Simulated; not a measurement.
C2H5NOS can be A, `SC1NCO1`, or B, `NC(S)C=O`.

Calculated with an electronic-structure code (gas phase, PBE0-D4/def2-TZVP geometries, no zero-point term in ΔE). CCSD(T)/CBS is the MP2 limit (def2-TZVPP, def2-QZVPP) plus CCSD(T) − MP2 in def2-TZVPP, frozen cores. Functionals use def2-TZVPP. B3LYP here is the variant with VWN-RPA as its local correlation; programs differ in this. One conformer a species, not always the lowest.

Task: Which isomer does CCSD(T)/CBS put lower? Give the gap. (Estimate.)

Result: The calculation gave: B, by 93.4 kJ/mol.

Task: Give E(B) − E(A) in kJ/mol with CCSD(T)/def2-TZVPP, PBE-D4, HF/def2-TZVPP, MP2/def2-TZVPP, PBE0-D4, ωB97M-V, B3LYP-D4. (Estimate.)

Result: The calculation gave: CCSD(T)/def2-TZVPP -92.9, PBE-D4 -85.7, HF/def2-TZVPP -100.7, MP2/def2-TZVPP -95.0, PBE0-D4 -81.2, ωB97M-V -89.1, B3LYP-D4 -98.2. None reverses the order clearly.

Largest T1 diagnostic: 0.013.

From PBE to PBE0 (25 % exact exchange), in def2-TZVPP and without D4, E(B) − E(A) moves by +4.5 kJ/mol. In def2-TZVPP, CCSD(T) changes the Hartree–Fock value by +7.8 kJ/mol (the triples alone add −0.6 kJ/mol) and MP2 changes it by +5.7 kJ/mol.

Wall-clock times of runs on species here (10 atoms): PBE-D4/def2-TZVPP single point (2 runs), 1.8 to 2.4 s each; CCSD(T)/def2-TZVPP single point (2 runs), 80 s to 2.2 min each. They ran on 4 threads of AMD EPYC 7B13 or Arm Neoverse V1. The hosts were shared, and the program was a development build.
